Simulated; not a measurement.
**fcc Pd**

Computed with PBEsol (plane waves, PAW).

Run with plane-wave cutoff 500 eV, 26×26×18 k mesh (along the axes of the cell as run), Fermi–Dirac smearing 0.1 eV, antiferromagnetic starting moments of ±0.5 μB (they vanished, so the result is non-magnetic; this run does not test ferromagnetic order), scalar-relativistic PAW data made under PBE.

Cell (relaxed at this level):

```yaml
crystal:
  lattice:
    - [2.74187, 0.00000, 0.00000]
    - [0.00000, 2.74187, 0.00000]
    - [0.00000, 0.00000, 3.87765]
  atoms:
    - { symbol: Pd, position: [0.00000, 0.00000, 0.00000] }
    - { symbol: Pd, position: [0.50000, 0.50000, 0.50000] }
```

magnetic moment (largest site, within a sphere): 0.00 μB
band gap: zero (no gap)

Moments are spin moments.

Spin–orbit coupling is not included.

Cost on a shared machine: about 6 core-minutes (a rough figure).
